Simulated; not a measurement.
# Rock-salt SrS

All values below come from r²SCAN+rVV10 (PAW).

Settings: plane-wave cutoff 560 eV, 10×10×10 k mesh, Fermi–Dirac smearing 0.01 eV, scalar-relativistic PAW data made under PBE.

Cell (relaxed at this level):

```
CELL_PARAMETERS angstrom
      0.00000     3.00802     3.00802
      3.00802     0.00000     3.00802
      3.00802     3.00802     0.00000
ATOMIC_POSITIONS crystal
  Sr 0.00000 0.00000 0.00000
  S  0.50000 0.50000 0.50000
```

```json
{
 "bulk_modulus": "54.3 GPa",
 "band_gap": "2.85 eV",
 "smallest_direct_gap_on_the_k_points_sampled": "3.33 eV",
 "Γ–Γ gap": "4.33 eV",
 "pressure derivative B′ of the bulk modulus": "4.3"
}
```

Spin–orbit coupling is not included.

The computed numbers hold no vibrational or temperature effects.
